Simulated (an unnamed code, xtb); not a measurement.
## Relative energy of two conformers of CH3O3

We compare a, `[O]C(O)O`, a doublet, with b, `[O]C(O)O`, a doublet. Both are isolated molecules in the gas phase, relaxed with PBE0-D3(BJ)/def2-SVP.

a (Å):

```xyz
7

C    -1.0543    0.0850    0.0936
O    -0.8932   -1.0351   -0.6801
O    -0.3522    1.1231   -0.4997
O    -0.8380   -0.0422    1.4087
H    -0.0299   -0.9536   -1.1059
H    -2.1696    0.2925    0.1439
H    -0.2094    1.7998    0.1729
```

b (Å):

```xyz
7

C    -0.5875   -1.4738    2.8305
O    -0.7814   -0.1747    3.0002
O     0.6253   -1.8783    2.3362
O    -1.5392   -2.1753    2.1368
H    -0.6583   -1.7173    3.9616
H     1.2846   -1.2568    2.6658
H    -2.3885   -1.7606    2.3273
```

Question: Estimate which is lower in electronic energy at CCSD(T)/def2-SVP + ΔMP2/def2-TZVPP, and by roughly how much.

Answer: The CCSD(T)/def2-SVP + ΔMP2/def2-TZVPP calculation puts structure a lower, by 0.080 eV.

How the difference moves with the method:

| level | geometry | E(b) − E(a) (eV) | departure from the last row (eV) | job, with rough time for the two |
| --- | --- | --- | --- | --- |
| PBE0-D3(BJ)/def2-SVP | PBE0-D3(BJ)/def2-SVP | +0.040 | −0.040 | optimisation, 86 s |
| HF/def2-SVP | PBE0-D3(BJ)/def2-SVP | +0.181 | +0.101 | part of the CCSD(T) run |
| MP2/def2-SVP | PBE0-D3(BJ)/def2-SVP | +0.117 | +0.037 | part of the CCSD(T) run |
| CCSD(T)/def2-SVP | PBE0-D3(BJ)/def2-SVP | +0.088 | +0.008 | single point |
| CCSD(T)/def2-SVP + ΔMP2/def2-TZVPP | PBE0-D3(BJ)/def2-SVP | +0.080 |  | single point, 54 s |

None of the levels shown reverses the order. The largest departure from CCSD(T)/def2-SVP + ΔMP2/def2-TZVPP is that of HF/def2-SVP, 0.101 eV. Levels run at GFN2-xTB geometries aren't shown. The last row adds to CCSD(T) the change of the MP2 difference between the two basis sets, here −0.008 eV.

With harmonic frequencies from PBE0-D3(BJ)/def2-SVP (ideal gas, rigid rotor, one conformer each, 298.15 K, 1 atm): on the last row, ΔE + ΔZPE = +0.068, ΔH = +0.067, ΔG = +0.070 eV.

Open shells are spin-unrestricted. The correlated steps freeze 4 core orbitals. Mirror images aren't counted in ΔG. Codes used: unnamed code; the last row on 1 thread of Arm Neoverse V2 on a shared host.

Time and hardware: 14 timed runs behind this (inputs of 7 atoms), on one thread of Arm Neoverse V2. The machines were shared, and the unnamed code was a development build.
